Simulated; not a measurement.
## C3H6O3 (1,3,5-trioxane): from total energies to a heat of formation

The species is C3H6O3 (12 atoms), meant as a singlet with charge 0. SMILES: `C1OCOCO1`. Geometry: relaxed at PBE0-D4/def2-TZVP. This is one conformer, not always the lowest.

```xyz
12

C     1.2638    0.0185    0.3818
O     0.3961    0.9035    1.0298
C    -0.7897    1.0157    0.2966
O    -1.4022   -0.2293    0.1207
C    -0.5135   -1.1015   -0.5162
O     0.6758   -1.2385    0.2069
H     2.1422   -0.1087    1.0112
H     1.5456    0.4336   -0.6030
H    -0.5715    1.4618   -0.6907
H    -1.4728    1.6469    0.8613
H    -0.2873   -0.7221   -1.5293
H    -0.9866   -2.0800   -0.5690
```

Total energies at MP2/def2-SVP, 6 core orbitals frozen; the atoms run unrestricted:

```tsv
species	state	energy (Eh)
C3H6O3	singlet	-342.342704
C	triplet	-37.695318
O	triplet	-74.821403
H	doublet	-0.499278
```

Harmonic wavenumbers at PBE0-D4/def2-TZVP, in cm⁻¹: 298, 299, 465, 536, 537, 772, 985, 985, 997, 1010, 1093, 1093, 1214, 1214, 1248, 1253, 1335, 1335, 1400, 1441, 1441, 1498, 1498, 1516, 2942, 2942, 2957, 3154, 3154, 3158.

Measured heats of formation of the gaseous atoms at 298.15 K, in kJ/mol: C 716.9, O 249.2, H 218.0. Spin-orbit lowering of the atoms at 298 K (mean of the ground term's levels less their thermal mean, from spectra), in kJ/mol: C 0.02, O 0.40. Take 1 Eh = 2625.50 kJ/mol, 1 cm⁻¹ = 0.0119627 kJ/mol, RT = 2.479 kJ/mol.

**Question.** What heat of formation follows?

**Answer.** 
1. Electronic atomisation energy: 3 × (-37.695318) + 3 × (-74.821403) + 6 × (-0.499278) − (-342.342704) = 1.796873 Eh = 4717.7 kJ/mol.
2. Zero-point energy: half the sum of the wavenumbers, 21885 cm⁻¹ = 261.8 kJ/mol.
3. Thermal vibrational enthalpy, Σ hcν̃/(exp(hcν̃/kT) − 1): 5.0 kJ/mol. Translation, rotation and pV of a non-linear molecule: 4 RT = 9.9 kJ/mol.
4. The 12 free atoms carry 5/2 RT each: 74.4 kJ/mol.
5. Spin-orbit coupling lowers the free atoms by 3 × 0.02 + 3 × 0.40 = 1.3 kJ/mol.
6. Atomisation enthalpy at 298 K: 4717.7 − 1.3 − 261.8 − 5.0 − 9.9 + 74.4 = 4514.1 kJ/mol.
7. Sum of the atoms' heats of formation: 4206.3 kJ/mol. Heat of formation: 4206.3 − 4514.1 = -307.8 kJ/mol.

The tabulated value is -465.9 kJ/mol (CRC Handbook of Chemistry and Physics), so this level is off by +158.1 kJ/mol, or 3.4 % of the atomisation enthalpy that the table implies (4672.2 kJ/mol). Perturbation theory converges slowly with the basis for atomisation. A double-zeta basis underbinds. Anharmonicity and any spin-orbit splitting of the molecule are left out, and cores are frozen in the wave-function part.

Timing: 5 timed runs behind this needed 0.06 s to 12 min of wall time each (median 0.08 s), on one thread of Arm Neoverse V1 or Intel Xeon at 2.3 GHz. Launch command of the longest: `dft run input.yaml --threads 1 --pin off --max-ram 2610MiB --events-out events.jsonl --progress --plain --runs-dir runs`. The hosts were shared, so the times are rough. The program was a development build.
